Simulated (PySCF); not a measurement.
Several molecules and their computed UV-vis stick spectra, shuffled. Level of theory: TDDFT wB97X-D/def2-SVPD, vertical, gas phase, core orbitals frozen in the response (PySCF). Geometries: PBE0-D3(BJ)/def2-SVP; one conformer of each isolated species. Triplets are in the Tamm–Dancoff approximation. Atoms past krypton carry core potentials; spin–orbit coupling is left out.

A. `[H]B([H])([H])<-N(C)C` (C2H10BN)
B. `O=C1NC=C2C(=O)NC=C12` (C6H4N2O2)
C. `BrBr` (Br2)
D. `CC(C)(C)[CH2][Zr]([F])([F])[F]` (C5H11F3Zr)

Lowest singlet levels (six at most, fewer where fewer were computed) with oscillator strengths:

1. 7.31 eV (f 0.035); 7.45 eV (f 0.043); 8.44 eV (f 0.069); 8.50 eV (f 0.058); 8.77 eV (f 0.003); 8.84 eV (f 0.003); T1 7.24 eV
2. 3.53 eV (f 0.256); 4.10 eV (f 0.000); 4.11 eV (f 0.000); 4.58 eV (f 0.000); 5.47 eV (f 0.000); 6.14 eV (f 0.000); T1 1.75 eV
3. 4.86 eV (f 0.003); 4.97 eV (f 0.002); 6.43 eV (f 0.003); 6.50 eV (f 0.003); 6.66 eV (f 0.016); 7.38 eV (f 0.211); T1 4.47 eV
4. 2.79 eV (f 0.002 summed over 2 states); 5.00 eV (f 0.000 summed over 2 states); 7.86 eV (f 0.000 summed over 2 states); 8.16 eV (f 0.570); 8.64 eV (f 0.193 summed over 2 states) [of 10 roots; the last level is left out, as the window may have cut its degenerate partner]; T1 2.09 eV

Task: Match each spectrum to its molecule.

Result: 1 = A, 2 = B, 3 = D, 4 = C.
- A: S1 at 7.31 eV, HOMO→LUMO (84%), HOMO→LUMO+2 (10%); Löwdin shares by element: HOMO hydrogen 45% or more, boron 41%, nitrogen 4%; LUMO carbon 28%, boron 19%, hydrogen 14% or more (atoms not listed hold the other 38%); HOMO -9.60 and LUMO 1.79 eV; point group Cs.
- B: S1 at 3.53 eV, HOMO→LUMO (97%); Löwdin shares by element: HOMO carbon 27% or more, oxygen 24% (atoms not listed hold the other 49%); LUMO carbon 39% or more, oxygen 19% (atoms not listed hold the other 43%); HOMO -8.00 and LUMO -0.95 eV; point group C2h, 5 of its 6 listed states under f = 0.0005.
- C: S1 at 2.79 eV, HOMO-1/HOMO→LUMO (≥93%); HOMO -10.11 and LUMO -2.11 eV; point group D∞h, 4 of its 9 listed states under f = 0.0005.
- D: S1 at 4.86 eV, HOMO→LUMO (96%); for S1 the Löwdin share of zirconium is 22% in HOMO and 69% in LUMO; HOMO -9.58 and LUMO 0.49 eV.

A slash joins orbitals within 0.01 eV of each other, whose weights are summed (≥ marks a lower bound).

Cost: 4 timed runs behind this (TDDFT wB97X-D/def2-SVPD; inputs of 2 to 20 atoms) needed 6.5 s to 1.9 min of wall time each, on one thread of various AMD EPYC, Arm Neoverse and Intel Xeon processors (where recorded). Some hosts were shared with other jobs, which can slow a run.
